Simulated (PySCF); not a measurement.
Scan of H2Br, doublet: collinear H-Br-H surface. Scanned: H-Br distance and Br-H distance.

Computed with unrestricted B3LYP/6-31G*, spherical d (PySCF 2.14.0).

Energy in kJ/mol above the lowest grid point; x is the H-Br distance (Å), y the Br-H distance (Å).

```
|-.  .-+%@@@@@|
|-.  .-+%@@@@@|
|-.  .-+%@@@@@|
|=.  .-+#@@@@@|
|=.  .-+#%@@@@|
|=.  .:=*##%%%|
|+:...:-=+++++|
|*-....:::::--|
|#=:..........|
|%+:....      |
|@*=::..      |
|@@#+=-::.....|
|@@@%#*+===---|
```
Scale: ten equal steps from 0.0 (start of ' ') to 260.8 (end of '@'), in the order ' .:-=+*#%@'; the grid is unevenly spaced, with columns at x = 1.20, 1.30, 1.42, 1.55, 1.62, 1.78, 1.96, 2.16, 2.30, 2.58, 2.86, 3.44, 4.09 and rows (bottom to top) at y = 1.20, 1.28, 1.42, 1.53, 1.66, 1.77, 1.97, 2.16, 2.34, 2.67, 2.98, 3.40, 4.09.

Values above 261 kJ/mol are shown as the top step.

**Question.** List the wells on the grid and the pass between the two lowest.

**Answer.** Points that lie below all their neighbours on the grid: x = 1.42, y = 3.40 (0.0 kJ/mol); x = 3.44, y = 1.42 (0.0 kJ/mol). Both are very shallow dips in the nearly flat H + HBr valleys, too slight to show on the map or to establish a bound complex at this level (small basis, no dispersion correction). The lowest path on the grid from the first to the second, diagonal steps allowed, passes x = 1.62, y = 1.66 at 37.0 kJ/mol.
